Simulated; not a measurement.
Calculated with an electronic-structure code (gas phase, PBE0-D4/def2-TZVP geometries, no zero-point term in ΔE). CCSD(T)/CBS adds triple-zeta CCSD(T) − MP2 to the extrapolated MP2 energy (def2 sets, frozen cores). This one scheme is used for every species. DFT in def2-TZVPP. B3LYP here is the variant with VWN-RPA as its local correlation; programs differ in this. One conformer a species, not always the lowest.

Consider the substitution at a C–N bond: `C=C=C(N)F` + HCl → `C=C=C(F)Cl` + NH₃.

Q: Is it downhill or uphill in electronic energy at CCSD(T)/CBS, and by how much? (Best estimate.)

A: the program gave: Uphill: ΔE = +0.26 eV.

Q: What do these levels give: LDA (SPW92), PBE0-D4, B3LYP-D4, ωB97X-V, PBE-QIDH, r2SCANh, BHLYP, CCSD(T)/def2-SVP, CCSD(T)/def2-TZVPP, HF/def2-QZVPP, MP2/def2-QZVPP, CCSD/CBS(def2)? (An estimate is asked.)

A: the program gave: LDA (SPW92) 0.34, PBE0-D4 0.30, B3LYP-D4 0.28, ωB97X-V 0.30, PBE-QIDH 0.31, r2SCANh 0.29, BHLYP 0.34, CCSD(T)/def2-SVP 0.43, CCSD(T)/def2-TZVPP 0.28, HF/def2-QZVPP 0.40, MP2/def2-QZVPP 0.24, CCSD/CBS(def2) 0.28 eV.

Largest T1 diagnostic among the species: 0.013.

In def2-TZVPP, CCSD(T) changes the Hartree–Fock value by −0.12 eV (the triples alone add −0.03 eV) and MP2 changes it by −0.14 eV. From r2SCAN to r2SCAN0 (25 % exact exchange), in def2-TZVPP and without D4, ΔE moves by +0.04 eV.

Wall times of runs on species here (2 to 9 atoms): PBE0-D4/def2-TZVPP single point (4 runs), 0.2 to 3.8 s each; PBE0-D4/def2-TZVP vibrational analysis (4 runs), 1.5 s to 2.5 min each. They ran on 2 threads of AMD EPYC 7R13 or Arm Neoverse V1 (where recorded). Some hosts were shared with other jobs. The program was a development build.
